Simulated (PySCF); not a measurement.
C₅H₂O.
Atom-mapped SMILES: `[CH:1]#[C:2][c:3]1[cH:4][c:5]1=[O:6]` (hydrogens: H7 on C1; H8 on C4)

Theory: MP2 and CCSD/aug-cc-pVDZ in PySCF, restricted Hartree–Fock reference, 6 core orbitals frozen, non-relativistic, gas phase, PBE0-D3(BJ)/def2-SVP geometry.

E(HF) = -265.23888 Eh.

(1) How large is the problem?

(2) What are the MP2 and CCSD correlation energies?

(3) What is the T1 diagnostic?

(4) How does correlation change the dipole moment?

Answers

(1) 156 basis functions and 40 electrons; 6 orbitals frozen, which leaves o = 14 correlated occupied and v = 136 virtual orbitals. That is o·v = 1904 singles and o·v(o·v + 1)/2 = 1813560 distinct closed-shell doubles amplitudes before symmetry; the costliest CCSD step grows as o²v⁴ = 6.7 × 10^10.

(2) MP2 -0.8265 Eh and CCSD -0.8428 Eh, which gives totals of -266.06535 and -266.08167 Eh. That is 0.819 eV for each correlated electron at CCSD (2213 kJ/mol in all, 0.317 % of the total energy); MP2 gives 98.1 % of the CCSD value.

(3) 0.0163, below the customary warning level of 0.02. It is the norm of the spatial-orbital singles amplitudes over the root of the number of correlated electrons, so the norm is 0.086.

(4) HF gives 5.01 D and CCSD (unrelaxed density) 4.24 D, a change of -0.77 D.

No triples correction and no basis-set extrapolation were made.

The job also held the EOM ionisation roots. Hardware: an Intel Xeon Platinum 8488C with one thread, no GPU, on a shared host. Cost: 4.1 min wall, 2.9 GiB resident at most.
